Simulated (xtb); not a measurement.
xtb was given this input:
```
$ xtb mol.xyz --gfn 1 --chrg 2 --uhf 1 --json

# file mol.xyz
11

C      1.24236279    -0.39750113    -0.00322907
C      0.10487807     0.60216964     0.01031472
N     -1.20786753    -0.12281767    -0.00534211
H      2.18965049     0.13332978     0.00819683
H      1.21540996    -1.04156893     0.87213189
H      1.22024591    -1.01206128    -0.89968502
H      0.14835877     1.25030737    -0.86574484
H      0.14351839     1.22077270     0.90769459
H     -1.27417674    -0.73835213     0.81691315
H     -1.26963260    -0.71062506    -0.84798726
H     -2.00174661     0.52991014     0.00336156
```

**Question.** Predict the total energy from GFN1-xTB run with xtb 6.7.1.

**Answer.** -10.484260 Ha

**Question.** What are the computed Mulliken partial charges in atom order (GFN1-xTB)?

**Answer.** C1 -0.03, C2 0.10, N3 -0.23, H4 0.18, H5 0.25, H6 0.25, H7 0.23, H8 0.23, H9 0.33, H10 0.33, H11 0.35
